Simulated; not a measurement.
Reaction (formal exchange of groups at the Na–N bond): `[NH2][Na]` + `C#CCC` → `C#[C][Na]` + `CCN`

Program: an electronic-structure code. Geometries: PBE0-D4/def2-TZVP. ΔE: electronic, gas phase. CCSD(T)/CBS is the MP2 limit (def2-TZVPP, def2-QZVPP) plus CCSD(T) − MP2 in def2-TZVPP, frozen cores. For Na outer-core shells are correlated without core-valence functions, which leaves a few kJ/mol of doubt a bond. One conformer a species, not always the lowest.

```csv
species,HF/def2-QZVPP energy (Eh)
`[NH2][Na]`,-217.47411
`C#CCC`,-154.96762
`C#[C][Na]`,-238.13419
`CCN`,-134.31562
```

(1) Work out ΔE.

Largest T1 diagnostic among the species: 0.013.

Results:

(1) ΔE = (-238.13419) + (-134.31562) − (-217.47411) − (-154.96762) = -0.00808 Eh = -5.1 kcal/mol. CCSD(T)/CBS gives -0.5 kcal/mol.

From PBE to PBE0 (25 % exact exchange), in def2-TZVPP and without D4, ΔE moves by −1.5 kcal/mol. At CCSD(T), def2-SVP lies −4.6 kcal/mol from the extrapolated value and def2-TZVPP −3.3 kcal/mol. In def2-TZVPP, CCSD(T) changes the Hartree–Fock value by +1.9 kcal/mol (the triples alone add −0.1 kcal/mol) and MP2 changes it by +4.7 kcal/mol.

Wall-clock times of runs on species here (4 to 10 atoms): CCSD(T)/def2-SVP single point (4 runs), 0.25 to 1.6 s each; PBE0-D4/def2-TZVP vibrational analysis (4 runs), 9 to 62 s each. They ran on 2 to 4 threads of Arm Neoverse V1 (where recorded). Some hosts were shared, and the program was a development build.
